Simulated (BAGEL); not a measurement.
**NO+ (nitrosonium) at B3LYP/6-31G(d) (density fitting with qzvpp-jkfit, spherical functions)**

Aim: the energy change on altering one bond length of NO+ (nitrosonium) at B3LYP/6-31G* (density fitting with qzvpp-jkfit, spherical functions), from 2 runs. 

The calculation is run with BAGEL 1.2.2.

### Step 1. The molecule

NO+: 2 atoms, total charge +1, spin state singlet. As SMILES, `N#[O+]`. Geometry: the measured bond length.

Bond lengths: N1–O2 1.063 Å.

### Step 2. The energy at B3LYP/6-31G(d) (density fitting with qzvpp-jkfit, spherical functions)

File input.json:

```json
{ "bagel": [

{
  "title": "molecule",
  "basis": "6-31gs.json",
  "df_basis": "qzvpp-jkfit",
  "angstrom": "true",
  "geometry": [
    { "atom": "N", "xyz": [       0.000000,       0.000000,       0.000000 ] },
    { "atom": "O", "xyz": [       0.000000,       0.000000,       1.063220 ] }
  ]
},

{ "title": "ks", "xc_func": "b3lyp", "charge": 1 },

{ "title": "print", "file": "orbitals.molden", "orbitals": "true" }

]}
```

The basis set 6-31G* is read from a file made from the Basis Set Exchange's data (not shown).

Launch:

```sh
$ BAGEL_NUM_THREADS=1 BAGEL input.json > input.out
```

The log of the run:

```text
* using 1 threads per process

  ===============================================================
  ===============================================================

  *** Geometry ***

  { "atom" : "N", "xyz" : [      0.000000,      0.000000,      0.000000 ] },
  { "atom" : "O", "xyz" : [      0.000000,      0.000000,      2.009195 ] },

  Number of auxiliary basis functions:      154

  Since a DF basis is specified, we compute 2- and 3-index integrals:
    o Being stored without compression. Storage requirement is 0.001 GB

  Number of basis functions:       28
  Number of electrons      :       15

    * METHOD: MOLECULE                             0.02

  *** Kohn-Sham DFT ***

    * Removing 2041 points whose weight is below 1.00e-10
    * Grid points: 27771

  === Nuclear Repulsion ===
    27.8718645224

       - DIIS with orbital gradients will be used.

  === KS iteration (b3lyp / 6-31gs.json) ===
      0       -118.78819525          0.21974833           0.02
      1       -114.43751492          0.41770366           0.02
      2       -117.29650301          0.28599079           0.02
      3       -126.77808903          0.21795643           0.02
      4       -128.89365320          0.12372452           0.02
      5       -128.54817669          0.15194338           0.02
      6       -128.72373759          0.13902784           0.02
      7       -129.19956523          0.09238914           0.02
      8       -129.52364683          0.00958570           0.02
      9       -129.52708416          0.00239446           0.02
     10       -129.52730280          0.00004949           0.02
     11       -129.52730299          0.00001372           0.02
     12       -129.52730300          0.00000022           0.02
     13       -129.52730300          0.00000001           0.02
     14       -129.52730300          0.00000000           0.02
    * SCF iteration converged.

    * Permanent dipole moment:
           (   -0.000000,     0.000000,     0.166781) a.u.

    * METHOD: KS                                   0.30

    * METHOD: PRINT                                0.00

  ===============================================================
```

Wall time 0.48 s (1 thread of Arm Neoverse V2, shared host).

### Step 3. The distorted shape at the same level

File dft.json:

```json
{ "bagel": [

{
  "title": "molecule",
  "basis": "6-31gs.json",
  "df_basis": "qzvpp-jkfit",
  "angstrom": true,
  "geometry": [
    { "atom": "N", "xyz": [    0.000000,    0.000000,   -0.159480 ] },
    { "atom": "O", "xyz": [    0.000000,    0.000000,    1.063220 ] }
  ]
},
{ "title": "ks", "xc_func": "b3lyp", "charge": 1 },
{ "title": "print", "file": "orbitals.molden", "orbitals": true }

]}
```

The basis set 6-31G* is read from a file made from the Basis Set Exchange's data (not shown).

Launch:

```sh
$ BAGEL_NUM_THREADS=1 BAGEL dft.json > dft.out
```

The log of the run:

```text
* using 1 threads per process

  ===============================================================
  ===============================================================

  *** Geometry ***

  { "atom" : "N", "xyz" : [      0.000000,      0.000000,     -0.301374 ] },
  { "atom" : "O", "xyz" : [      0.000000,      0.000000,      2.009195 ] },

  Number of auxiliary basis functions:      154

  Since a DF basis is specified, we compute 2- and 3-index integrals:
    o Being stored without compression. Storage requirement is 0.001 GB

  Number of basis functions:       28
  Number of electrons      :       15

    * METHOD: MOLECULE                             0.02

  *** Kohn-Sham DFT ***

    * Removing 1845 points whose weight is below 1.00e-10
    * Grid points: 27967

  === Nuclear Repulsion ===
    24.2364633986

       - DIIS with orbital gradients will be used.

  === KS iteration (b3lyp / 6-31gs.json) ===
      0       -119.58082511          0.19872040           0.02
      1       -113.18126694          0.36576328           0.02
      2       -116.23725691          0.25836194           0.02
      3       -125.36659145          0.23352143           0.02
      4       -128.47639580          0.14948264           0.02
      5       -125.85628353          0.23386688           0.02
      6       -128.83596982          0.12551436           0.02
      7       -126.89129698          0.21655573           0.02
      8       -129.19875294          0.08268099           0.02
      9       -129.35650033          0.05418037           0.02
     10       -129.47830349          0.00495026           0.02
     11       -129.47930422          0.00037039           0.02
     12       -129.47930997          0.00002768           0.02
     13       -129.47930999          0.00001174           0.02
     14       -129.47931000          0.00000282           0.02
     15       -129.47931000          0.00000007           0.02
     16       -129.47931000          0.00000002           0.02
     17       -129.47931000          0.00000000           0.02
    * SCF iteration converged.

    * Permanent dipole moment:
           (    0.000000,    -0.000000,     0.304849) a.u.

    * METHOD: KS                                   0.36

    * METHOD: PRINT                                0.00

  ===============================================================
```

It took 0.54 s on 1 thread of Arm Neoverse V2, shared host.

### Step 4. Summary of results

Level: B3LYP/6-31G* (density fitting with qzvpp-jkfit, spherical functions).

| quantity | value |
| --- | --- |
| first shape: total energy | -129.52730 Eh |
| first shape: HOMO energy | -25.06 eV |
| first shape: LUMO energy | -13.55 eV |
| first shape: HOMO–LUMO gap | 11.52 eV |
| distorted shape: total energy | -129.47931 Eh |
| distorted shape: HOMO energy | -24.71 eV |
| distorted shape: LUMO energy | -15.21 eV |
| distorted shape: HOMO–LUMO gap | 9.50 eV |
| energy change with the N1–O2 bond stretched from 1.063 to 1.223 Å | 1.306 eV |

What this shows: With the N1–O2 bond stretched from 1.063 to 1.223 Å the energy rises by 1.31 eV (30 kcal/mol). The first shape isn't relaxed at this level, so the change isn't measured from a minimum.
